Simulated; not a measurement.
Two isomers of C5H8O: A = `CC1=C(O)CC1`, B = `C=C=C(C)OC`.

Computed with an electronic-structure code on PBE0-D4/def2-TZVP structures; ΔE is electronic, products minus reactants. CBS: MP2 limit from def2 TZ/QZ plus the TZ coupled-cluster correction, frozen cores. DFT in def2-TZVPP. B3LYP here is the variant with VWN-RPA as its local correlation; programs differ in this. One conformer a species, not always the lowest.

A:

```xyz
14

C     1.2627   -0.9587   -1.2172
C     0.3278   -0.2987   -0.2811
C    -0.2767    0.8912   -0.2102
O    -0.2473    1.9742   -1.0139
C    -1.0106    0.6302    1.0699
C    -0.3160   -0.7633    1.0068
H     2.1958   -1.2405   -0.7176
H     1.5118   -0.2997   -2.0510
H     0.8330   -1.8784   -1.6289
H    -0.8117    2.6556   -0.6412
H    -2.1028    0.6019    1.0018
H    -0.7215    1.2487    1.9255
H    -1.0115   -1.6040    0.9176
H     0.3671   -0.9586    1.8396
```

B:

```xyz
14

C    -0.224   -1.447   -2.347
C    -0.217   -0.766   -1.241
C    -0.271   -0.058   -0.141
C    -0.444    1.427   -0.139
O    -0.246   -0.705    1.069
C     0.657   -0.185    2.020
H    -1.145   -1.848   -2.762
H     0.691   -1.651   -2.897
H     0.433    1.939    0.267
H    -0.603    1.785   -1.155
H    -1.308    1.706    0.473
H     0.613   -0.851    2.881
H     1.682   -0.171    1.631
H     0.382    0.825    2.343
```

Which is lower in electronic energy at CCSD(T)/CBS, and by how much? (Estimate.)

The program gave: A, by 101.1 kJ/mol.

Give E(B) − E(A) in kJ/mol with r2SCAN-D4, B3LYP-D4, B3LYP, ωB97M-V, B2PLYP, MP2/def2-TZVPP, PBE-D4. (Best estimate.)

The calculation gave: r2SCAN-D4 95.3, B3LYP-D4 80.3, B3LYP 77.9, ωB97M-V 100.1, B2PLYP 89.1, MP2/def2-TZVPP 115.4, PBE-D4 101.8. None reverses the order clearly.

Largest T1 diagnostic: 0.012.

From PBE to PBE0 (25 % exact exchange), in def2-TZVPP and without D4, E(B) − E(A) moves by +13.0 kJ/mol. In def2-TZVPP, CCSD(T) changes the Hartree–Fock value by +15.6 kJ/mol (the triples alone add −0.7 kJ/mol) and MP2 changes it by +32.8 kJ/mol.

Wall times of runs on species here (14 atoms): PBE-D4/def2-TZVPP single point (2 runs), 2.6 to 2.8 s each; PBE0-D4/def2-TZVPP single point (2 runs), 2.9 to 3.8 s each; r2SCAN-D4/def2-TZVPP single point (2 runs), 4.6 s each; wB97M-V/def2-TZVPP single point (2 runs), 10 to 11 s each; PBE0-D4/def2-TZVP relaxation (2 runs), 28 to 54 s each; CCSD(T)/def2-TZVPP single point (2 runs), 9.2 to 12 min each. They ran on 4 threads of Arm Neoverse V2 or Intel Xeon Platinum 8488C. The hosts were shared with other jobs. The program was a development build.
